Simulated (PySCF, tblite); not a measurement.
# BH₃NS+: diradical character, part 2 of 4

tblite 0.8.0 and PySCF 2.14.0. Atoms count from 0.

## 8. Diradical character: M06-2X/def2-TZVP, geometry of multiplicity 3

Job settings and geometry (Å):

```
{"job": {"kind": "bs", "xc": "M06-2X", "basis": "def2-TZVP", "rks": true, "grid": 2}, "charge": 1, "high_spin_multiplicity": 3}
N     -0.279269     0.014032     0.213766
S     -1.608742    -0.650365     0.735930
B      1.045983     0.047070    -0.233842
H     -2.354209     0.497960     0.853009
H      1.554942     1.105762    -0.525851
H      1.647640    -1.010378    -0.313158
```

With the program's defaults for keys left out, this is: M06-2X/def2-TZVP high-spin, broken-symmetry and restricted single points, gas phase.

Log:

```text
high-spin state, multiplicity 3
final grid: 50064 points
cycle   1  E = -479.1813306133  dE = -2.271e-02  |g| = 4.906e-02  |ddm| = 2.094e-01
cycle   2  E = -479.1841146966  dE = -2.784e-03  |g| = 2.741e-02  |ddm| = 6.693e-02
cycle   3  E = -479.1848606446  dE = -7.459e-04  |g| = 2.275e-02  |ddm| = 2.832e-02
cycle   4  E = -479.1853753994  dE = -5.148e-04  |g| = 8.511e-03  |ddm| = 2.412e-02
cycle   5  E = -479.1855473415  dE = -1.719e-04  |g| = 3.990e-03  |ddm| = 1.729e-02
cycle   6  E = -479.1855751794  dE = -2.784e-05  |g| = 1.325e-03  |ddm| = 7.665e-03
cycle   7  E = -479.1855783261  dE = -3.147e-06  |g| = 4.138e-04  |ddm| = 2.625e-03
cycle   8  E = -479.1855786856  dE = -3.595e-07  |g| = 1.443e-04  |ddm| = 9.100e-04
cycle   9  E = -479.1855787285  dE = -4.293e-08  |g| = 6.647e-05  |ddm| = 3.226e-04
cycle  10  E = -479.1855787367  dE = -8.222e-09  |g| = 2.635e-05  |ddm| = 1.258e-04
converged SCF energy = -479.1855787367

broken-symmetry state, M_S = 0, start: spins of the second site flipped
final grid: 50064 points
cycle   1  E = -479.1769147553  dE = -3.915e-03  |g| = 2.091e-02  |ddm| = 8.869e-02
cycle   2  E = -479.1774521877  dE = -5.374e-04  |g| = 1.421e-02  |ddm| = 3.412e-02
cycle   3  E = -479.1775967908  dE = -1.446e-04  |g| = 1.235e-02  |ddm| = 1.530e-02
cycle   4  E = -479.1777336835  dE = -1.369e-04  |g| = 3.085e-03  |ddm| = 1.520e-02
cycle   5  E = -479.1777480058  dE = -1.432e-05  |g| = 1.629e-03  |ddm| = 4.908e-03
cycle   6  E = -479.1777530927  dE = -5.087e-06  |g| = 2.724e-04  |ddm| = 3.730e-03
cycle   7  E = -479.1777533470  dE = -2.542e-07  |g| = 1.483e-04  |ddm| = 7.028e-04
cycle   8  E = -479.1777534128  dE = -6.588e-08  |g| = 6.662e-05  |ddm| = 3.792e-04
cycle   9  E = -479.1777534413  dE = -2.848e-08  |g| = 4.524e-05  |ddm| = 2.649e-04
cycle  10  E = -479.1777534615  dE = -2.018e-08  |g| = 3.543e-05  |ddm| = 2.361e-04
cycle  11  E = -479.1777534829  dE = -2.140e-08  |g| = 2.877e-05  |ddm| = 3.112e-04
cycle  12  E = -479.1777535094  dE = -2.653e-08  |g| = 1.772e-05  |ddm| = 5.610e-04
cycle  13  E = -479.1777535190  dE = -9.582e-09  |g| = 1.029e-05  |ddm| = 4.054e-04
converged SCF energy = -479.1777535190

<S^2> high spin = 2.0101, broken symmetry = 1.0120
E(HS) - E(BS) = -1717.44 cm-1
J_noodleman = 1717.44 cm-1
J_unprojected = 858.72 cm-1
J_yamaguchi = 1720.76 cm-1

restricted closed-shell singlet
final grid: 50064 points
cycle   1  E = -479.0545896121  dE =  6.625e-02  |g| = 6.375e-01  |ddm| = 7.476e-01
cycle   2  E = -478.8064191510  dE =  2.482e-01  |g| = 1.242e+00  |ddm| = 1.145e+00
cycle   3  E = -479.1515672114  dE = -3.451e-01  |g| = 4.979e-02  |ddm| = 6.982e-01
cycle   4  E = -479.1522214760  dE = -6.543e-04  |g| = 1.148e-02  |ddm| = 5.585e-02
cycle   5  E = -479.1522499472  dE = -2.847e-05  |g| = 2.339e-03  |ddm| = 1.039e-02
cycle   6  E = -479.1522514270  dE = -1.480e-06  |g| = 6.212e-04  |ddm| = 2.214e-03
cycle   7  E = -479.1522515844  dE = -1.574e-07  |g| = 2.005e-04  |ddm| = 7.275e-04
cycle   8  E = -479.1522516121  dE = -2.772e-08  |g| = 7.204e-05  |ddm| = 4.193e-04
cycle   9  E = -479.1522516143  dE = -2.210e-09  |g| = 1.028e-05  |ddm| = 1.080e-04
converged SCF energy = -479.1522516143
```

Run time: 22 s. Hardware: 1 thread of Arm Neoverse V1, shared host; peak memory 0.43 GiB.

In short:

```tsv
quantity	value
J (Yamaguchi)	1721 cm⁻¹
low less high spin, projected	9.9 kcal/mol
closed shell less high spin (no spin gap: the broken-symmetry state lies far lower)	20.9 kcal/mol
```

## 9. Diradical character: BP86/def2-TZVP, geometry of multiplicity 3

Job settings and geometry (Å):

```
{"job": {"kind": "bs", "xc": "BP86", "basis": "def2-TZVP", "rks": true, "grid": 1}, "charge": 1, "high_spin_multiplicity": 3}
N     -0.279269     0.014032     0.213766
S     -1.608742    -0.650365     0.735930
B      1.045983     0.047070    -0.233842
H     -2.354209     0.497960     0.853009
H      1.554942     1.105762    -0.525851
H      1.647640    -1.010378    -0.313158
```

Level: BP86/def2-TZVP high-spin, broken-symmetry and restricted single points, gas phase.

Log:

```text
high-spin state, multiplicity 3
final grid: 24032 points
cycle   1  E = -479.2850128219  dE = -4.215e-02  |g| = 1.140e-01  |ddm| = 3.524e-01
cycle   2  E = -479.2545554475  dE =  3.046e-02  |g| = 2.632e-01  |ddm| = 2.583e-01
cycle   3  E = -479.2920373648  dE = -3.748e-02  |g| = 5.351e-02  |ddm| = 1.724e-01
cycle   4  E = -479.2931043673  dE = -1.067e-03  |g| = 2.398e-02  |ddm| = 5.435e-02
cycle   5  E = -479.2934875716  dE = -3.832e-04  |g| = 8.245e-03  |ddm| = 2.469e-02
cycle   6  E = -479.2935288399  dE = -4.127e-05  |g| = 1.164e-03  |ddm| = 7.879e-03
cycle   7  E = -479.2935298587  dE = -1.019e-06  |g| = 4.562e-04  |ddm| = 1.644e-03
cycle   8  E = -479.2935300126  dE = -1.539e-07  |g| = 1.445e-04  |ddm| = 5.303e-04
cycle   9  E = -479.2935300254  dE = -1.274e-08  |g| = 4.220e-05  |ddm| = 1.373e-04
cycle  10  E = -479.2935300264  dE = -9.977e-10  |g| = 1.176e-05  |ddm| = 4.282e-05
converged SCF energy = -479.2935300264

broken-symmetry state, M_S = 0, start: spins of the second site flipped
final grid: 24032 points
cycle   1  E = -479.2888919360  dE = -2.583e-03  |g| = 1.842e-02  |ddm| = 7.053e-02
cycle   2  E = -479.2876894179  dE =  1.203e-03  |g| = 5.439e-02  |ddm| = 4.237e-02
cycle   3  E = -479.2891280836  dE = -1.439e-03  |g| = 3.520e-03  |ddm| = 3.061e-02
cycle   4  E = -479.2891344502  dE = -6.367e-06  |g| = 2.256e-03  |ddm| = 5.458e-03
cycle   5  E = -479.2891378293  dE = -3.379e-06  |g| = 1.151e-03  |ddm| = 2.946e-03
cycle   6  E = -479.2891385945  dE = -7.652e-07  |g| = 4.475e-04  |ddm| = 1.227e-03
cycle   7  E = -479.2891387193  dE = -1.248e-07  |g| = 1.814e-04  |ddm| = 5.194e-04
cycle   8  E = -479.2891387454  dE = -2.611e-08  |g| = 4.641e-05  |ddm| = 2.226e-04
cycle   9  E = -479.2891387471  dE = -1.698e-09  |g| = 1.287e-05  |ddm| = 6.661e-05
converged SCF energy = -479.2891387471

<S^2> high spin = 2.0052, broken symmetry = 1.0063
E(HS) - E(BS) = -963.77 cm-1
J_noodleman = 963.77 cm-1
J_unprojected = 481.89 cm-1
J_yamaguchi = 964.82 cm-1

restricted closed-shell singlet
final grid: 24032 points
cycle   1  E = -478.9153180116  dE =  3.077e-01  |g| = 9.947e-01  |ddm| = 1.652e+00
cycle   2  E = -475.3133807310  dE =  3.602e+00  |g| = 2.857e+00  |ddm| = 2.852e+00
cycle   3  E = -479.1875298235  dE = -3.874e+00  |g| = 4.671e-01  |ddm| = 2.406e+00
cycle   4  E = -479.1841682165  dE =  3.362e-03  |g| = 4.293e-01  |ddm| = 1.637e+00
cycle   5  E = -479.2095767075  dE = -2.541e-02  |g| = 3.893e-01  |ddm| = 1.602e+00
cycle   6  E = -479.2159735131  dE = -6.397e-03  |g| = 3.541e-01  |ddm| = 2.412e-02
cycle   7  E = -479.1263961411  dE =  8.958e-02  |g| = 5.118e-01  |ddm| = 1.583e+00
cycle   8  E = -479.1871072619  dE = -6.071e-02  |g| = 3.654e-01  |ddm| = 1.534e-01
cycle   9  E = -479.2410568498  dE = -5.395e-02  |g| = 2.104e-01  |ddm| = 8.367e-01
cycle  10  E = -479.2067077692  dE =  3.435e-02  |g| = 3.195e-01  |ddm| = 1.163e+00
cycle  11  E = -479.2479066904  dE = -4.120e-02  |g| = 1.774e-01  |ddm| = 4.469e-01
cycle  12  E = -479.2387629008  dE =  9.144e-03  |g| = 2.293e-01  |ddm| = 1.525e+00
cycle  13  E = -479.2343268471  dE =  4.436e-03  |g| = 2.455e-01  |ddm| = 6.414e-01
cycle  14  E = -479.2283078066  dE =  6.019e-03  |g| = 2.464e-01  |ddm| = 1.572e+00
cycle  15  E = -479.2273848536  dE =  9.230e-04  |g| = 2.780e-01  |ddm| = 1.528e+00
cycle  16  E = -479.2303848727  dE = -3.000e-03  |g| = 2.652e-01  |ddm| = 1.172e-01
cycle  17  E = -479.2260260951  dE =  4.359e-03  |g| = 2.511e-01  |ddm| = 1.567e+00
cycle  18  E = -479.2053422090  dE =  2.068e-02  |g| = 3.039e-01  |ddm| = 5.268e-01
cycle  19  E = -479.2087792282  dE = -3.437e-03  |g| = 2.954e-01  |ddm| = 1.373e-01
cycle  20  E = -479.2087425194  dE =  3.671e-05  |g| = 2.982e-01  |ddm| = 5.010e-02
cycle  21  E = -479.2488422933  dE = -4.010e-02  |g| = 1.637e-01  |ddm| = 6.590e-01
cycle  22  E = -479.2284503751  dE =  2.039e-02  |g| = 2.716e-01  |ddm| = 1.324e+00
cycle  23  E = -479.2292741583  dE = -8.238e-04  |g| = 2.663e-01  |ddm| = 1.730e-02
cycle  24  E = -479.2282009200  dE =  1.073e-03  |g| = 2.723e-01  |ddm| = 1.512e-02
cycle  25  E = -479.2251764422  dE =  3.024e-03  |g| = 2.932e-01  |ddm| = 1.497e-01
cycle  26  E = -479.2273976296  dE = -2.221e-03  |g| = 2.781e-01  |ddm| = 2.993e-01
cycle  27  E = -479.2466946958  dE = -1.930e-02  |g| = 2.011e-01  |ddm| = 2.764e-01
cycle  28  E = -479.1991432963  dE =  4.755e-02  |g| = 3.301e-01  |ddm| = 1.468e+00
cycle  29  E = -479.1996520445  dE = -5.087e-04  |g| = 3.293e-01  |ddm| = 6.039e-03
cycle  30  E = -479.1972680476  dE =  2.384e-03  |g| = 3.383e-01  |ddm| = 1.446e-01
cycle  31  E = -479.1926124208  dE =  4.656e-03  |g| = 3.449e-01  |ddm| = 6.471e-02
cycle  32  E = -479.2129319516  dE = -2.032e-02  |g| = 2.892e-01  |ddm| = 2.207e-01
cycle  33  E = -479.2433463259  dE = -3.041e-02  |g| = 2.196e-01  |ddm| = 1.335e+00
cycle  34  E = -479.2380767585  dE =  5.270e-03  |g| = 2.289e-01  |ddm| = 2.527e-01
cycle  35  E = -479.2232604088  dE =  1.482e-02  |g| = 3.067e-01  |ddm| = 2.818e-01
SCF not converged, last energy = -479.2232604088
restart with level shift 0.3
final grid: 24032 points
cycle   1  E = -479.2016325628  dE =  2.140e-02  |g| = 4.917e-01  |ddm| = 5.393e-01
cycle   2  E = -479.1262513838  dE =  7.538e-02  |g| = 7.979e-01  |ddm| = 6.801e-01
cycle   3  E = -479.2244120132  dE = -9.816e-02  |g| = 3.229e-01  |ddm| = 2.348e-01
cycle   4  E = -479.2471138101  dE = -2.270e-02  |g| = 1.220e-01  |ddm| = 1.342e-01
cycle   5  E = -479.2509542676  dE = -3.840e-03  |g| = 4.767e-02  |ddm| = 5.414e-02
cycle   6  E = -479.2516129493  dE = -6.587e-04  |g| = 2.452e-02  |ddm| = 2.032e-02
cycle   7  E = -479.2517747708  dE = -1.618e-04  |g| = 1.559e-02  |ddm| = 1.086e-02
cycle   8  E = -479.2518333781  dE = -5.861e-05  |g| = 1.080e-02  |ddm| = 6.667e-03
cycle   9  E = -479.2518592388  dE = -2.586e-05  |g| = 7.415e-03  |ddm| = 4.170e-03
cycle  10  E = -479.2518710209  dE = -1.178e-05  |g| = 5.111e-03  |ddm| = 2.765e-03
...
cycle  60  E = -479.2631766023  dE = -1.025e-04  |g| = 2.730e-02  |ddm| = 1.080e-02
cycle  61  E = -479.2631514830  dE =  2.512e-05  |g| = 3.198e-02  |ddm| = 8.935e-03
cycle  62  E = -479.2632001040  dE = -4.862e-05  |g| = 3.240e-02  |ddm| = 7.630e-03
cycle  63  E = -479.2633282648  dE = -1.282e-04  |g| = 3.071e-02  |ddm| = 8.825e-03
cycle  64  E = -479.2635037850  dE = -1.755e-04  |g| = 2.535e-02  |ddm| = 1.004e-02
cycle  65  E = -479.2635349856  dE = -3.120e-05  |g| = 2.613e-02  |ddm| = 7.463e-03
cycle  66  E = -479.2637029129  dE = -1.679e-04  |g| = 1.999e-02  |ddm| = 1.086e-02
cycle  67  E = -479.2635614650  dE =  1.414e-04  |g| = 3.081e-02  |ddm| = 1.036e-02
cycle  68  E = -479.2637430107  dE = -1.815e-04  |g| = 2.173e-02  |ddm| = 1.025e-02
cycle  69  E = -479.2637428189  dE =  1.918e-07  |g| = 2.482e-02  |ddm| = 5.709e-03
cycle  70  E = -479.2637981378  dE = -5.532e-05  |g| = 2.373e-02  |ddm| = 5.846e-03
SCF not converged, last energy = -479.2637981378
```

Wall time 31 s (1 thread of Arm Neoverse V1, shared host); peak memory 0.43 GiB.

The closed-shell SCF did not converge, so its energy is left aside; the high-spin and broken-symmetry states did.

Key values:

```tsv
quantity	value
J (Yamaguchi)	965 cm⁻¹
low less high spin, projected	5.5 kcal/mol
```

## 10. Diradical character: HF/x2c-SVPall, X2C, geometry of multiplicity 3

Job settings and geometry (Å):

```
{"job": {"kind": "bs", "xc": "HF", "basis": "x2c-SVPall", "rks": true, "grid": 1, "x2c": true}, "charge": 1, "high_spin_multiplicity": 3}
N     -0.279269     0.014032     0.213766
S     -1.608742    -0.650365     0.735930
B      1.045983     0.047070    -0.233842
H     -2.354209     0.497960     0.853009
H      1.554942     1.105762    -0.525851
H      1.647640    -1.010378    -0.313158
```

With the program's defaults for keys left out, this is: HF/x2c-SVPall high-spin, broken-symmetry and restricted single points, scalar X2C, gas phase.

Log:

```text
high-spin state, multiplicity 3
final grid: 24032 points
cycle   1  E = -478.8483800145  dE =  6.386e-01  |g| = 3.542e-01  |ddm| = 1.770e+00
cycle   2  E = -478.9398155614  dE = -9.144e-02  |g| = 1.718e-01  |ddm| = 5.995e-01
cycle   3  E = -478.9592701516  dE = -1.945e-02  |g| = 7.907e-02  |ddm| = 1.677e-01
cycle   4  E = -478.9664154320  dE = -7.145e-03  |g| = 3.444e-02  |ddm| = 1.096e-01
cycle   5  E = -478.9691868475  dE = -2.771e-03  |g| = 1.658e-02  |ddm| = 7.300e-02
cycle   6  E = -478.9698984828  dE = -7.116e-04  |g| = 5.988e-03  |ddm| = 4.192e-02
cycle   7  E = -478.9699912595  dE = -9.278e-05  |g| = 2.472e-03  |ddm| = 1.638e-02
cycle   8  E = -478.9700060002  dE = -1.474e-05  |g| = 1.063e-03  |ddm| = 7.409e-03
cycle   9  E = -478.9700096970  dE = -3.697e-06  |g| = 5.049e-04  |ddm| = 3.912e-03
cycle  10  E = -478.9700106944  dE = -9.974e-07  |g| = 2.861e-04  |ddm| = 1.967e-03
cycle  11  E = -478.9700111150  dE = -4.206e-07  |g| = 1.732e-04  |ddm| = 1.279e-03
cycle  12  E = -478.9700113230  dE = -2.080e-07  |g| = 6.999e-05  |ddm| = 1.186e-03
cycle  13  E = -478.9700113538  dE = -3.086e-08  |g| = 2.466e-05  |ddm| = 5.208e-04
cycle  14  E = -478.9700113560  dE = -2.170e-09  |g| = 1.297e-05  |ddm| = 9.990e-05
converged SCF energy = -478.9700113560

broken-symmetry state, M_S = 0, start: spins of the second site flipped
final grid: 24032 points
cycle   1  E = -478.9537775645  dE = -1.182e-02  |g| = 4.197e-02  |ddm| = 1.244e-01
cycle   2  E = -478.9558336801  dE = -2.056e-03  |g| = 2.120e-02  |ddm| = 5.762e-02
cycle   3  E = -478.9569426414  dE = -1.109e-03  |g| = 1.285e-02  |ddm| = 5.202e-02
cycle   4  E = -478.9574147955  dE = -4.722e-04  |g| = 8.295e-03  |ddm| = 3.204e-02
cycle   5  E = -478.9577907455  dE = -3.760e-04  |g| = 4.738e-03  |ddm| = 3.910e-02
cycle   6  E = -478.9578899006  dE = -9.916e-05  |g| = 2.095e-03  |ddm| = 2.159e-02
cycle   7  E = -478.9579095955  dE = -1.969e-05  |g| = 9.647e-04  |ddm| = 1.031e-02
cycle   8  E = -478.9579135356  dE = -3.940e-06  |g| = 2.989e-04  |ddm| = 4.617e-03
cycle   9  E = -478.9579138792  dE = -3.436e-07  |g| = 1.122e-04  |ddm| = 1.390e-03
cycle  10  E = -478.9579139183  dE = -3.910e-08  |g| = 4.739e-05  |ddm| = 4.413e-04
cycle  11  E = -478.9579139256  dE = -7.280e-09  |g| = 2.632e-05  |ddm| = 1.689e-04
converged SCF energy = -478.9579139256

<S^2> high spin = 2.0373, broken symmetry = 1.0302
E(HS) - E(BS) = -2655.08 cm-1
J_noodleman = 2655.08 cm-1
J_unprojected = 1327.54 cm-1
J_yamaguchi = 2636.30 cm-1

restricted closed-shell singlet
final grid: 24032 points
cycle   1  E = -478.8642424660  dE = -1.245e-02  |g| = 4.249e-01  |ddm| = 7.241e-01
cycle   2  E = -478.8698782777  dE = -5.636e-03  |g| = 3.904e-01  |ddm| = 6.374e-01
cycle   3  E = -478.9068603013  dE = -3.698e-02  |g| = 1.791e-02  |ddm| = 3.070e-01
cycle   4  E = -478.9070933105  dE = -2.330e-04  |g| = 9.576e-03  |ddm| = 2.944e-02
cycle   5  E = -478.9071648046  dE = -7.149e-05  |g| = 3.809e-03  |ddm| = 2.001e-02
cycle   6  E = -478.9071837150  dE = -1.891e-05  |g| = 8.861e-04  |ddm| = 1.487e-02
cycle   7  E = -478.9071846533  dE = -9.383e-07  |g| = 2.409e-04  |ddm| = 3.749e-03
cycle   8  E = -478.9071847217  dE = -6.837e-08  |g| = 9.000e-05  |ddm| = 9.631e-04
cycle   9  E = -478.9071847338  dE = -1.214e-08  |g| = 3.077e-05  |ddm| = 4.777e-04
cycle  10  E = -478.9071847361  dE = -2.310e-09  |g| = 2.536e-05  |ddm| = 1.138e-04
converged SCF energy = -478.9071847361
```

Wall time 1 s (1 thread of Arm Neoverse V1, shared host); peak memory 0.44 GiB.

From this job:

```tsv
quantity	value
J (Yamaguchi)	2636 cm⁻¹
low less high spin, projected	15.4 kcal/mol
closed shell less high spin (no spin gap: the broken-symmetry state lies far lower)	39.4 kcal/mol
```

(Continued in part 3 of 4.)
